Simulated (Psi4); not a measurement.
# wB97X/aug-cc-pVDZ run of CH4OSi (SMILES CO[SiH])

Aim: the energy change on altering one bond length of CH4OSi at wB97X/aug-cc-pVDZ, from 2 runs. 

Program for the calculation: Psi4 1.11.

2 further runs of the same task are left out: 2 set aside as unsound or not needed. Runs told in other sessions of the task aren't counted.

## 1. The molecule

The species is CH4OSi (7 atoms), meant as a singlet with charge 0. As SMILES, `CO[SiH]`. The coordinates come from a PBE0-D4/def2-TZVP relaxation. This is one conformer, not always the lowest.

Bond lengths: C1–O2 1.410 Å, O2–Si3 1.639 Å, C1–H4 1.092 Å, C1–H5 1.095 Å, C1–H6 1.092 Å, Si3–H7 1.552 Å. Angles: C1–O2–Si3 130.6°, O2–C1–H4 109.2°, O2–C1–H5 110.9°, O2–C1–H6 109.2°, O2–Si3–H7 97.1°, H4–C1–H5 109.5°, H4–C1–H6 108.5°, H5–C1–H6 109.5°.

## 2. The energy at wB97X/aug-cc-pVDZ

Input file job.py:

```python
import psi4

psi4.set_memory(2200000000)
psi4.set_num_threads(1)
psi4.core.set_output_file('run.log', False)

molecule = psi4.geometry("""
0 1
C     -0.96829567     0.91746203    -0.63967229
O     -0.83752662    -0.84376271     1.35606747
Si     1.50592275    -2.62161705     2.32417416
H     -2.44984095     0.34166248    -1.95681140
H      0.83866045     1.03462505    -1.64160508
H     -1.45376631     2.77317309     0.12358809
H      3.48030860    -1.73023324     0.34789858
units bohr
symmetry c1
no_reorient
no_com
""")

options = {'basis': 'aug-cc-pVDZ', 'puream': True, 'e_convergence': 1e-09, 'd_convergence': 1e-08, 'scf_type': 'pk', 'dft_radial_points': 99, 'dft_spherical_points': 590}
psi4.set_options(options)

result, w = psi4.energy('wb97x', return_wfn=True)
psi4.oeprop(w, 'DIPOLE', 'MAYER_INDICES', 'LOWDIN_CHARGES', title='WB97X')
print(f'wb97x energy: {result:.10f} Eh')
```

On the command line:

```sh
$ python job.py
```

run.log:

```text
[...]
  Running in c1 symmetry.
[...]
  Nuclear repulsion =  101.069904561138330
[...]
  Multiplicity = 1
[...]
  Nalpha       = 16
  Nbeta        = 16
[...]
    Number of basis functions: 109
[...]
   @RKS iter   1:  -405.01593754191458   -6.05880e-01   5.29698e-03 ADIIS/DIIS
[...]
   @RKS iter  11:  -405.16983056743402   -1.44951e-11   6.42638e-09 DIIS
[...]
    Orbital Energies [Eh]
    ---------------------
    Doubly Occupied:
       1A    -66.171063     2A    -19.236742     3A    -10.325284
       4A     -5.410599     5A     -3.770799     6A     -3.766735
       7A     -3.760558     8A     -1.162203     9A     -0.829123
      10A     -0.652129    11A     -0.577931    12A     -0.575947
      13A     -0.514498    14A     -0.426636    15A     -0.425335
      16A     -0.325671
[...]
  @RKS Final Energy:  -405.16983056743402
   => Energetics <=
    Nuclear Repulsion Energy =            101.0699045611383298
    One-Electron Energy =                -758.7414688275242725
    Two-Electron Energy =                 279.0516534310756356
    DFT Exchange-Correlation Energy =     -26.5499197321236444
    Empirical Dispersion Energy =           0.0000000000000000
    VV10 Nonlocal Energy =                  0.0000000000000000
    Total Energy =                       -405.1698305674340190
[...]
 Multipole Moments:
 ------------------------------------------------------------------------------------
     Multipole            Electronic (a.u.)      Nuclear  (a.u.)        Total (a.u.)
 ------------------------------------------------------------------------------------
 L = 1.  Multiply by 2.5417464519 to convert [e a0] to [Debye]
 Dipole X            :         -8.9828844            8.9882933            0.0054089
 Dipole Y            :         35.9754743          -35.5287408            0.4467334
 Dipole Z            :        -36.9464275           36.4220145           -0.5244131
 Magnitude           :                                                    0.6889188
[...]
```

Standard output:

```text
wb97x energy: -405.1698305674 Eh
```

It took 24 s on 1 thread of Intel Xeon 6975P-C (Granite Rapids), shared host; peak memory 1.1 GiB.

## 3. The distorted shape

Input file calc.in:

```
memory 2.2 GB

molecule system {
  0 1
  C     -0.990525     0.454498    -0.073386
  O     -0.921325    -0.477502     0.982714
  Si     0.318775    -1.418302     1.495014
  H     -1.774525     0.149798    -0.770386
  H      0.443800     0.547500    -0.868700
  H     -1.247425     1.436498     0.330514
  H      1.363575    -0.946602     0.449214
  symmetry c1
  no_reorient
  no_com
}

set basis aug-cc-pVDZ
set puream true
set e_convergence 1e-09
set d_convergence 1e-08
set scf_type pk
set dft_radial_points 99
set dft_spherical_points 590

result, w = energy("wb97x", return_wfn=True)
oeprop(w, "WIBERG_LOWDIN_INDICES", "MAYER_INDICES", "DIPOLE", title="WB97X")
```

On the command line:

```sh
$ psi4 calc.in calc.out -n 1
```

calc.out:

```text
[...]
  Running in c1 symmetry.
[...]
  Nuclear repulsion =   99.458630554430599
[...]
  Multiplicity = 1
[...]
  Nalpha       = 16
  Nbeta        = 16
[...]
    Number of basis functions: 109
[...]
   @RKS iter   1:  -404.92489090497958   -7.05441e-01   5.39798e-03 DIIS/ADIIS
[...]
   @RKS iter  11:  -405.09636309535063   -2.81943e-11   8.28474e-09 DIIS
[...]
    Orbital Energies [Eh]
    ---------------------
    Doubly Occupied:
       1A    -66.175507     2A    -19.250736     3A    -10.366104
       4A     -5.415089     5A     -3.775332     6A     -3.771349
       7A     -3.764837     8A     -1.171751     9A     -0.819115
      10A     -0.639721    11A     -0.583806    12A     -0.576116
      13A     -0.485900    14A     -0.435244    15A     -0.399463
      16A     -0.327523
[...]
  @RKS Final Energy:  -405.09636309535063
   => Energetics <=
    Nuclear Repulsion Energy =             99.4586305544305986
    One-Electron Energy =                -755.3853325045114389
    Two-Electron Energy =                 277.2745200872173541
    DFT Exchange-Correlation Energy =     -26.4441812324870789
    Empirical Dispersion Energy =           0.0000000000000000
    VV10 Nonlocal Energy =                  0.0000000000000000
    Total Energy =                       -405.0963630953506254
[...]
 Multipole Moments:
 ------------------------------------------------------------------------------------
     Multipole            Electronic (a.u.)      Nuclear  (a.u.)        Total (a.u.)
 ------------------------------------------------------------------------------------
 L = 1.  Multiply by 2.5417464519 to convert [e a0] to [Debye]
 Dipole X            :         18.9112591          -19.0209911           -0.1097320
 Dipole Y            :         37.6926885          -37.3448849            0.3478036
 Dipole Z            :        -52.3060414           51.9527928           -0.3532486
 Magnitude           :                                                    0.5077332
[...]
```

Wall time 26 s (1 thread of Intel Xeon 6975P-C (Granite Rapids), shared host); peak memory 1.1 GiB.

## 4. Summary of results

At wB97X/aug-cc-pVDZ:

```
                                                         quantity          value
                                        first shape: total energy  -405.16983 Eh
                                       first shape: dipole moment         1.75 D
                                         first shape: HOMO energy       -8.86 eV
                                         first shape: LUMO energy       -0.01 eV
                                       first shape: HOMO–LUMO gap        8.85 eV
                                    distorted shape: total energy  -405.09636 Eh
                                   distorted shape: dipole moment         1.29 D
                                     distorted shape: HOMO energy       -8.91 eV
                                     distorted shape: LUMO energy       -0.09 eV
                                   distorted shape: HOMO–LUMO gap        8.82 eV
energy change with the C1–H5 bond stretched from 1.095 to 1.643 Å       1.999 eV
```

In words: With the C1–H5 bond stretched from 1.095 to 1.643 Å the energy rises by 2.00 eV (193 kJ/mol). The first shape isn't relaxed at this level, so the change isn't measured from a minimum. With no_com the log's rotational constants are taken about the origin, not the centre of mass, so they aren't the molecule's.
